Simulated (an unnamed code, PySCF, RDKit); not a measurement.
Complex: HF (SMILES F) (first 2 atoms) with CH4 (SMILES C); geometry from B3LYP-D3(BJ)/def2-TZVP, rigid monomers moved along the line of their centres of mass till H2···C3 is 2.06 Å.
(charge 0, multiplicity 1):
```csv
atom,x (Å),y (Å),z (Å)
F,-0.3093,-0.0240,-0.3173
H,-0.2490,-0.0113,0.6076
C,-0.0604,-0.0316,2.6626
H,-0.2637,0.9848,2.3228
H,0.0170,-0.0249,3.7482
H,-0.8753,-0.6973,2.3757
H,0.8825,-0.3878,2.2466
```

Monomers are frozen at their geometry in the pair; levels with a basis set take the counterpoise correction. RDKit's UFF carries no charges.

Cores are frozen in the correlated methods. CBS(a, b) extrapolates the correlation energy as X⁻³ and adds the Hartree–Fock energy of set b.

The values were computed with the unnamed code with Gaussian orbitals; PySCF for the dispersion terms; RDKit for the force fields.

Problem. Give the interaction energy at the level PBE-D3(BJ)/def2-TZVPPD.

Solution. -84 meV

Problem. What interaction energy does CCSD(T)/CBS(aug-cc-pVDZ, aug-cc-pVTZ) give?

Solution. -57 meV

Problem. What is the computed interaction energy (UFF)?

Solution. 1190 meV
